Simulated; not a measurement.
Bulk modulus B0 (GPa) of solids drawn from the class of carbides, at two levels: PBE (PAW), and LDA (PAW).

```json
[
 {"solid": "rock-salt TiC", "PBE": "251", "LDA": "282"},
 {"solid": "hexagonal WC", "PBE": "383", "LDA": "?"},
 {"solid": "rock-salt ZrC", "PBE": "222", "LDA": "?"},
 {"solid": "4H SiC", "PBE": "213", "LDA": "230"},
 {"solid": "rock-salt TaC", "PBE": "324", "LDA": "359"},
 {"solid": "antifluorite Be2C", "PBE": "202", "LDA": "217"},
 {"solid": "rock-salt HfC", "PBE": "234", "LDA": "261"},
 {"solid": "rock-salt NbC", "PBE": "300", "LDA": "333"}
]
```

Question: Estimate the withheld LDA values from the other rows.

Answer: One way: carry over the typical ratio. The ratios LDA / PBE of the other rows, in order: 1.074, 1.080, 1.108, 1.110, 1.115, 1.124; median 1.1090. Hexagonal WC: 383 × 1.1090 = 425 GPa; the run gives 421 GPa. Rock-salt ZrC: 222 × 1.1090 = 246 GPa; the run gives 247 GPa. The ratios spread from 1.074 to 1.124, so such an estimate is rough.

Over all 8 rows LDA is the larger in 8.

The program's runs of these crystals have no spin polarisation.

Spin–orbit coupling is left out, also for the solids with elements from indium on (hexagonal WC, rock-salt TaC, rock-salt HfC); its size isn't shown.

Each level is taken at its own relaxed cell. The program's density-functional and Hartree–Fock values are scalar-relativistic unless marked +SOC, with PAW data made under PBE.

The program is a code for electronic structure.
